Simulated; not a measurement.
## Smallest direct gap on the k points sampled of fluorite BaF2 at several levels of theory

No measured value is used here.

```json
[
 {"level (code)": "LDA+SOC", "value (eV)": "6.51", "cell (Å³/atom)": "19.86"},
 {"level (code)": "PBE+SOC", "value (eV)": "?", "cell (Å³/atom)": "19.86"},
 {"level (code)": "revPBE", "value (eV)": "6.90", "cell (Å³/atom)": "21.15"},
 {"level (code)": "RPBE", "value (eV)": "?", "cell (Å³/atom)": "19.86"},
 {"level (code)": "PBE-D3(BJ)", "value (eV)": "6.91", "cell (Å³/atom)": "19.93"},
 {"level (code)": "r²SCAN+SOC", "value (eV)": "7.46", "cell (Å³/atom)": "19.86"},
 {"level (code)": "r²SCAN-D4", "value (eV)": "?", "cell (Å³/atom)": "19.69"},
 {"level (code)": "PBE0", "value (eV)": "9.63", "cell (Å³/atom)": "19.86"},
 {"level (code)": "r²SCAN0", "value (eV)": "?", "cell (Å³/atom)": "19.86"},
 {"level (code)": "r²SCANh", "value (eV)": "8.48", "cell (Å³/atom)": "19.86"},
 {"level (code)": "Hartree–Fock", "value (eV)": "17.82", "cell (Å³/atom)": "19.86"},
 {"level (code)": "G0W0@PBE", "value (eV)": "10.21", "cell (Å³/atom)": "19.86"}
]
```

Problem. Complete the blanks.

Solution. 
- PBE+SOC, value (eV): 6.88
- RPBE, value (eV): 7.22
- r²SCAN-D4, value (eV): 7.54
- r²SCAN0, value (eV): 9.96

At these levels the smallest gap is indirect and lower: LDA+SOC 6.44, PBE+SOC 6.81, revPBE 6.83, RPBE 7.13, PBE-D3(BJ) 6.81, r²SCAN+SOC 7.39, r²SCAN-D4 7.44, PBE0 9.52, r²SCAN0 9.84, r²SCANh 8.37, Hartree–Fock 17.64, G0W0@PBE 10.09 eV. Computed values are for a static lattice. Spin–orbit coupling is included only where a level's name says +SOC; with heavier elements it mostly lowers gaps and can invert bands.  G0W0@PBE: the correction to the complete basis was taken at k points off the band edges. Values are at the measured cell; revPBE at the level's own equilibrium cell; PBE-D3(BJ) at the level's own equilibrium cell; r²SCAN-D4 at the level's own relaxed cell. Cutoffs and k meshes differ between the levels. The program's density-functional and Hartree–Fock values are scalar-relativistic unless marked +SOC, with PAW data made under PBE.
